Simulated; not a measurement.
Reaction: C2H4Si (ethynylsilane, SMILES C#C[SiH3]) → SiH3 (SMILES [SiH3], doublet) + C2H (SMILES [C]#C, doublet) (the C-Si bond breaks)
Each species at its own B3LYP-D3(BJ)/def2-TZVP minimum.

Total energies in hartree. Open shells are spin-unrestricted; no spin-orbit coupling. Correlated methods leave the cores frozen. No relativity. The UHF reference of C2H ([C]#C, doublet) is spin-contaminated (<S^2> up to 0.36 over the pure value in the sets run).

| species | HF/cc-pV(T+d)Z | CCSD(T)/cc-pV(T+d)Z | HF/cc-pV(Q+d)Z | CCSD(T)/cc-pV(Q+d)Z | CCSD(T)/cc-pV(D+d)Z | CCSDT(Q)/cc-pV(D+d)Z |
|---|---|---|---|---|---|---|
| 1: C2H4Si (SMILES C#C[SiH3]) | -366.97995 | -367.46036 | -366.98866 | -367.49348 | -367.34733 | -367.34940 |
| 2: SiH3 (SMILES [SiH3], doublet) | -290.64257 | -290.78856 | -290.64619 | -290.79897 | -290.75358 | -290.75426 |
| 3: C2H (SMILES [C]#C, doublet) | -76.17745 | -76.46716 | -76.18236 | -76.48720 | -76.39801 | -76.40053 |

**Question.** Work out the bond dissociation energy (enthalpy at 298 K, B3LYP-D3(BJ) rigid-rotor harmonic-oscillator terms) in kcal/mol: take Hartree-Fock from cc-pV(Q+d)Z, extrapolate the CCSD(T) correlation energy as X^-3 (X = 3, 4), and add CCSDT(Q) - CCSD(T) in cc-pV(D+d)Z. The further terms named in the bracket sum to -0.00573 hartree. 1 hartree = 627.51 kcal/mol.

**Answer.** 
Species 1: correlation (64·(-0.50482) - 27·(-0.48041))/37 = -0.52263; step -0.00207; E1 = -366.98866 + (-0.52263) + (-0.00207) = -367.51336
Species 2: correlation (64·(-0.15278) - 27·(-0.14599))/37 = -0.15773; step -0.00068; E2 = -290.64619 + (-0.15773) + (-0.00068) = -290.80460
Species 3: correlation (64·(-0.30484) - 27·(-0.28971))/37 = -0.31588; step -0.00252; E3 = -76.18236 + (-0.31588) + (-0.00252) = -76.50076
-1·E1 +1·E2 +1·E3 -0.00573 = 0.20227 hartree = 126.9 kcal/mol.
